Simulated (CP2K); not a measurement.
# IPEA1-xTB run of P2H2 (phosphanylidenephosphane)

What is the energy change on altering one bond length of P2H2 (phosphanylidenephosphane) at IPEA1-xTB? 

The calculation is run with CP2K 2026.2.

1 further run of the same task is left out (set aside as unsound or not needed).

## 1. The structure to begin with

P2H2 has 4 atoms, charge 0, and is taken as a singlet. SMILES: `[H]/P=P/[H]`. The shape is that of a GFN2-xTB optimisation.

Bond lengths: P1–P2 2.016 Å, P1–H3 1.403 Å, P2–H4 1.403 Å. Angles: P1–P2–H4 94.8°, P2–P1–H3 94.8°.

## 2. Energy and forces at IPEA1-xTB

molecule.pdb reads:

```
HETATM    1 P    MOL A   1      -0.024  -1.004   0.088  1.00  0.00           P
HETATM    2 P    MOL A   1       0.024   1.004  -0.088  1.00  0.00           P
HETATM    3 H    MOL A   1       1.037  -1.068   1.003  1.00  0.00           H
HETATM    4 H    MOL A   1      -1.037   1.068  -1.003  1.00  0.00           H
END
```

qs.inp reads:

```
&GLOBAL
  PROJECT qs
  RUN_TYPE ENERGY_FORCE
  PRINT_LEVEL MEDIUM
&END GLOBAL
&FORCE_EVAL
  METHOD QS
  &DFT
    &QS
      METHOD XTB
      EPS_DEFAULT 1.0E-10
      &XTB
        GFN_TYPE TBLITE
        &TBLITE
          METHOD IPEA1
        &END TBLITE
        CHECK_ATOMIC_CHARGES F
      &END XTB
    &END QS
    ! no periodic images
    &POISSON
      PERIODIC NONE
      POISSON_SOLVER ANALYTIC
    &END POISSON
    ! self-consistent field
    &SCF
      SCF_GUESS ATOMIC
      EPS_SCF 1.0E-06
      MAX_SCF 150
      ADDED_MOS 2
      &DIAGONALIZATION
        ALGORITHM STANDARD
      &END DIAGONALIZATION
      &MIXING
        METHOD DIRECT_P_MIXING
        ALPHA 0.4
      &END MIXING
      &SMEAR ON
        METHOD FERMI_DIRAC
        ELECTRONIC_TEMPERATURE [K] 300
      &END SMEAR
    &END SCF
    ! extra output
    &PRINT
      &MOMENTS
        PERIODIC F
        REFERENCE COM
        MAX_MOMENT 1
      &END MOMENTS
      &MO ON
        ENERGIES T
        OCCUPATION_NUMBERS T
        NDIGITS 6
        &EACH
          QS_SCF 0
        &END EACH
        ADD_LAST NUMERIC
      &END MO
      &HIRSHFELD OFF
      &END HIRSHFELD
    &END PRINT
  &END DFT
  ! structure
  &SUBSYS
    ! box in angstrom
    &CELL
      ABC 10.1 10.1 10
      PERIODIC NONE
    &END CELL
    &TOPOLOGY
      COORD_FILE_NAME molecule.pdb
      COORD_FILE_FORMAT PDB
      CONN_FILE_FORMAT OFF
      &CENTER_COORDINATES
      &END CENTER_COORDINATES
    &END TOPOLOGY
  &END SUBSYS
  ! extra output
  &PRINT
    &FORCES ON
    &END FORCES
  &END PRINT
&END FORCE_EVAL
```

On the command line:

```console
$ OMP_NUM_THREADS=1 cp2k.psmp qs.inp > qs.out
```

The log of the run:

```text
CP2K| version string:                                       CP2K version 2026.2
[...]
 GLOBAL| Method name                                                        CP2K
[...]
 GLOBAL| Run type                                                   ENERGY_FORCE
[...]
                             - Atoms:                                          4
[...]
                             - Spherical basis functions:                     22
[...]
 Number of electrons:                                                         12
[...]
  *** SCF run converged in     5 steps ***
[...]
  Fermi energy:                                                -0.35948567124141
[...]
 TB_DIPOLE| Moment [Debye]         -0.00000000      -0.00000000       0.00000000
 TB_DIPOLE| Derivative [a.u.]       0.00000000       0.00000000       0.00000000
[...]
 ENERGY| Total FORCE_EVAL ( QS ) energy [hartree]             -6.147137017708032
 FORCES| Atomic forces [hartree/bohr]
 FORCES|   Atom     x               y               z               |f|
 FORCES|      1  1.66892662E-02 -3.18399722E-03  1.46281065E-02   2.24198783E-02
 FORCES|      2 -1.66892662E-02  3.18399722E-03 -1.46281065E-02   2.24198783E-02
 FORCES|      3 -1.22598121E-02 -3.60555438E-03 -1.01030488E-02   1.62903226E-02
 FORCES|      4  1.22598121E-02  3.60555438E-03  1.01030488E-02   1.62903226E-02
 FORCES| Sum     0.00000000E+00 -4.68375339E-17  1.38777878E-17
 FORCES| Total atomic force                                       4.88502566E-17
[...]
```

Wall time 0.42 s (1 thread of Arm Neoverse N1, shared host); peak memory 0.14 GiB.

## 3. The distorted shape at the same level

molecule.pdb reads:

```
HETATM    1 P    MOL A   1      -0.237  -0.991  -0.095  1.00  0.00           P
HETATM    2 P    MOL A   1      -0.188   1.016  -0.271  1.00  0.00           P
HETATM    3 H    MOL A   1       1.037  -1.068   1.003  1.00  0.00           H
HETATM    4 H    MOL A   1      -1.250   1.080  -1.186  1.00  0.00           H
END
```

Edit qs.inp of step 2 so:

```diff
@@ -1,3 +1,3 @@
 &GLOBAL
-  PROJECT qs
+  PROJECT_NAME qs
   RUN_TYPE ENERGY_FORCE
@@ -5,5 +5,7 @@
 &END GLOBAL
+
 &FORCE_EVAL
-  METHOD QS
+  METHOD Quickstep
   &DFT
+    # Quickstep
     &QS
@@ -19,3 +21,3 @@
     &END QS
-    ! no periodic images
+    # no periodic images
     &POISSON
@@ -24,3 +26,2 @@
     &END POISSON
-    ! self-consistent field
     &SCF
@@ -42,3 +43,3 @@
     &END SCF
-    ! extra output
+    # extra output
     &PRINT
@@ -62,7 +63,7 @@
   &END DFT
-  ! structure
+  # atoms, cell and kinds
   &SUBSYS
-    ! box in angstrom
+    # vacuum box
     &CELL
-      ABC 10.1 10.1 10
+      ABC 10.3 10.1 10.2
       PERIODIC NONE
@@ -77,3 +78,2 @@
   &END SUBSYS
-  ! extra output
   &PRINT
```

On the command line:

```console
$ OMP_NUM_THREADS=1 cp2k.psmp -i qs.inp -o qs.out
```

The log of the run:

```text
CP2K| version string:                                       CP2K version 2026.2
[...]
 GLOBAL| Method name                                                        CP2K
[...]
 GLOBAL| Run type                                                   ENERGY_FORCE
[...]
                             - Atoms:                                          4
[...]
                             - Spherical basis functions:                     22
[...]
 Number of electrons:                                                         12
[...]
  *** SCF run converged in     8 steps ***
[...]
  Fermi energy:                                                -0.35927131664325
[...]
 TB_DIPOLE| Moment [Debye]         -0.14875572       0.02933324      -0.13038263
 TB_DIPOLE| Derivative [a.u.]       0.00000000       0.00000000       0.00000000
[...]
 ENERGY| Total FORCE_EVAL ( QS ) energy [hartree]             -6.119009931190670
 FORCES| Atomic forces [hartree/bohr]
 FORCES|   Atom     x               y               z               |f|
 FORCES|      1  6.12465226E-02 -5.43676201E-03  5.29770307E-02   8.11619412E-02
 FORCES|      2 -1.54548612E-02  1.56158515E-03 -1.33800561E-02   2.05016386E-02
 FORCES|      3 -5.81276983E-02  1.24831592E-03 -4.98552193E-02   7.65893628E-02
 FORCES|      4  1.23360370E-02  2.62686094E-03  1.02582447E-02   1.62576072E-02
 FORCES| Sum    -5.20417043E-18 -5.20417043E-17 -2.94902991E-17
 FORCES| Total atomic force                                       6.00424859E-17
[...]
```

It took 0.44 s on 1 thread of Arm Neoverse N1, shared host; peak memory 0.14 GiB.

## 4. Summary of results

At IPEA1-xTB:

| quantity | value |
| --- | --- |
| first shape: total energy | -6.14714 Eh |
| first shape: dipole moment (from atomic charges alone) | 0.00 D |
| first shape: HOMO energy | -11.26 eV |
| first shape: LUMO energy | -8.87 eV |
| first shape: HOMO–LUMO gap | 2.39 eV |
| first shape: largest force on an atom | 1.153 eV/Å |
| distorted shape: total energy | -6.11901 Eh |
| distorted shape: dipole moment (from atomic charges alone) | 0.20 D |
| distorted shape: HOMO energy | -11.27 eV |
| distorted shape: LUMO energy | -8.86 eV |
| distorted shape: HOMO–LUMO gap | 2.41 eV |
| distorted shape: largest force on an atom | 4.174 eV/Å |
| energy change with the P1–H3 bond stretched from 1.403 to 1.684 Å | 0.765 eV |

**Reading.** With the P1–H3 bond stretched from 1.403 to 1.684 Å the energy rises by 0.77 eV (73.8 kJ/mol). The first shape isn't relaxed at this level, so the change isn't measured from a minimum. The largest force (first shape) is 1.15 eV/Å: the shape isn't a stationary point for this species at this level. The dipole (distorted shape) comes from point charges on the atoms alone, without atomic dipoles, so it is partial.
